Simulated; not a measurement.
# NH₂O+ (singlet): inputs that go wrong

3 inputs are run for NH₂O+ (singlet) as typed; the log has to tell whether the result can be used and what must change.

Computed with an electronic-structure code, Gaussian basis. Level: the settings change from run to run.

18 further runs of the same task are left out: 9 that didn't finish, 9 set aside as unsound or not needed.

## Step 1: The system

The geometry is a PBE0/def2-TZVP stationary point (not a proven minimum) of the parent state, kept for this charge and spin.

4 atoms, charge 1, spin multiplicity 1.

Atoms are counted from 1 here; the program's logs count them from 0.

Bond lengths: N1–O2 1.262 Å, N1–H3 1.014 Å, N1–H4 1.014 Å. Angles: O2–N1–H3 120.2°, O2–N1–H4 120.2°, H3–N1–H4 119.6°.

## Step 2: Input 1

The input, in.yaml:

```yaml
crystal:
  periodic: [false, false, false]
  atoms:
    - {symbol: N, position_ang: [0.000000, 0.000000, 0.598418]}
    - {symbol: O, position_ang: [0.000000, 0.000000, -0.663532]}
    - {symbol: H, position_ang: [0.000000, 0.876220, 1.108323]}
    - {symbol: H, position_ang: [0.000000, -0.876220, 1.108323]}
basis:
  gaussian: {orbitals: "6-31G*"}
total_charge: 1
correlation: {method: fic_mrcisd_q, electrons: outside_noble_gas, active_space: {window: {electrons: 2, orbitals: 2}, places: [1, 2]}}
```

The run is started by

```
$ dft run in.yaml --threads 1 --pin off --events-out ev --progress --plain --max-ram 2393MiB
```

Output:

```text
Error: invalid value for `correlation.active_space`: name one of window, places and ras
```

Wall time 0.03 s (1 thread of Intel Xeon Platinum 8259CL at 2.50GHz, shared host).

**Diagnosis.** The run was refused. The active space is defined twice. Fix: keep one definition.

## Step 3: Input 2

The input, in.yaml:

```yaml
crystal:
  periodic: [false, false, false]
  atoms:
    - {symbol: N, position_ang: [0.000000, 0.000000, 0.598418]}
    - {symbol: O, position_ang: [0.000000, 0.000000, -0.663532]}
    - {symbol: H, position_ang: [0.000000, 0.876220, 1.108323]}
    - {symbol: H, position_ang: [0.000000, -0.876220, 1.108323]}
basis:
  gaussian: {orbitals: cc-pVDZ}
total_charge: 1
correlation: {method: fic_mrcisd_q, electrons: outside_noble_gas, active_space: {window: {electrons: 2, orbitals: 2}, states: [{multiplicity: 1, weights: [1, 1]}], root: 2}}
```

Same command.

Output:

```text
Error: the active space averages no state 2, counted from zero
```

It took 0.03 s on 1 thread of Intel Xeon Platinum 8259CL at 2.50GHz, shared host.

What is wrong: The run was refused. The root asked for lies beyond the states averaged. Fix: average more states or name a lower root.

## Step 4: Input 3

The input, in.yaml:

```yaml
crystal:
  periodic: [false, false, false]
  atoms:
    - {symbol: N, position_ang: [0.000000, 0.000000, 0.598418]}
    - {symbol: O, position_ang: [0.000000, 0.000000, -0.663532]}
    - {symbol: H, position_ang: [0.000000, 0.876220, 1.108323]}
    - {symbol: H, position_ang: [0.000000, -0.876220, 1.108323]}
basis:
  gaussian: {orbitals: "6-31G*"}
total_charge: 1
correlation: {active_space: {window: {electrons: 2, orbitals: 2}, states: [{multiplicity: 1, weights: []}]}}
```

The command is unchanged.

Output:

```text
Error: set 0 has no weights, but each of its states needs one positive weight
```

Wall time 0.03 s (1 thread of Intel Xeon Platinum 8259CL at 2.50GHz, shared host).

Diagnosis: The run was refused. The list of states asked for (weights, spin or count) can't be met. To mend it, mend what the message names.

## Step 5: Summary

| input | level | ended | cause | time |
| --- | --- | --- | --- | --- |
| 1 | MRCISD+Q(2,2)/6-31G* | refused | the active space is defined twice | 0.03 s |
| 2 | MRCISD+Q(2,2)/cc-pVDZ | refused | the root asked for lies beyond the states averaged | 0.03 s |
| 3 | CASSCF(2,2)/6-31G* | refused | the list of states asked for (weights, spin or count) can't be met | 0.03 s |

3 refused.
